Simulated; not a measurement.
Geometry (Å), basis def2-SVP:
```xyz
4

C     -0.67247     0.01574    -0.02266
C      0.61859    -0.17101     0.20268
H     -1.14943     0.65548    -0.76887
H      1.47271     0.27619    -0.31121
```

Output of a run of the program:

```
WARN dft: RAYON_NUM_THREADS=1 ignored (pool sized by the plan → 1); use --threads N
Functional definition: PBE0
integrals: 0.01 GiB planned
398 factors; integrals over basis functions are off by at most 1.7e-3 eV
mean field: 0.09 GiB planned
mean field evaluation 1: about -2094.7720 eV, gradient 1.6e1 eV
mean field evaluation 2: about -2095.4251 eV, gradient 1.2e1 eV
mean field evaluation 4: about -2096.2968 eV, gradient 1.8e-1 eV
mean field evaluation 8: about -2096.2958 eV, gradient 1.4e-3 eV
mean field evaluation 16: about -2096.2188 eV, gradient 1.1e0 eV
mean field -2096.29579172 eV, -77.0374494253 hartree, gradient 4.9e-6 eV, S^2 2.002009; 1 other end points of the search recorded, 0 dependent functions left out
reference -2096.29580704 eV, -77.0374499885 hartree; 8, 6 occupied and 30, 32 virtual orbitals, 398 factors
Total energy: -2096.29580704 eV, -77.0374499885 hartree
```

Write an input that produces this run.

Several could match; the one computed here: 
Input:
```yaml
crystal:
  periodic: [false, false, false]
  atoms:
    - {symbol: C, position_ang: [-0.67246682, 0.01573693, -0.02266366]}
    - {symbol: C, position_ang: [0.61858668, -0.17101379, 0.20267637]}
    - {symbol: H, position_ang: [-1.14942520, 0.65547605, -0.76887108]}
    - {symbol: H, position_ang: [1.47270601, 0.27618510, -0.31120519]}
basis:
  gaussian:
    orbitals: def2-SVP
hamiltonian:
  xc: {name: PBE0}
magnetization: {spin_polarized: true, initial_magnetization: 2}
```
